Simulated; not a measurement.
`[AlH2][SiH2][SiH3]`. Total charge 0; spin multiplicity 1.

```xyz
10

Al   -0.9898    1.4564   -1.3528
Si   -0.4809   -0.7546   -0.4365
Si    1.0702   -0.5467    1.3072
H    -2.1595    2.3314   -0.7297
H    -0.1126    2.0548   -2.5337
H     0.1137   -1.6646   -1.4591
H    -1.6921   -1.4259    0.1200
H     1.4242   -1.8648    1.8995
H     2.3159    0.0947    0.8035
H     0.5108    0.3193    2.3814
```

(1) List the harmonic frequencies (cm⁻¹, unscaled) at PBE0-D4/def2-TZVP. (An estimate is asked.)

(2) Is this a minimum?

(3) Give the ideal-gas thermochemistry at 298.15 K and 1 bar (rigid rotor, harmonic oscillator; point group Cs, symmetry number 1).

(4) And at 400, 500, 600, 800 and 1000 K?

Answers

(1) The program gave: 57, 80, 91, 296, 367, 371, 430, 454, 534, 569, 658, 681, 779, 874, 914, 940, 942, 1911, 1923, 2186, 2196, 2208, 2218, 2221.

(2) Yes, all 24 modes are real.

(3) Zero-point energy 143.0 kJ/mol; H(298) − E = 165.8 kJ/mol; entropy 360.0 J/(mol·K), of which translation 165.0, rotation 111.9, vibration 83.1; G(298) − E = 58.5 kJ/mol. Modes under 100 cm⁻¹ are hindered rotations or soft bends, so the harmonic entropy is rough.

(4) 
```
T (K)  H − E (kJ/mol)  S (J/mol/K)  G − E (kJ/mol)
  400           178.8        397.3            19.9
  500           193.2        429.4           -21.5
  600           208.9        458.1           -65.9
  800           243.5        507.7          -162.6
 1000           281.2        549.6          -268.5
```

Wall-clock times of runs on this molecule (10 atoms): PBE0-D4/def2-TZVP relaxation, 31 s; PBE0-D4/def2-TZVP vibrational analysis, 96 s. They ran on 2 threads of Intel Xeon Platinum 8488C. The hosts were shared with other jobs. The program was a development build.
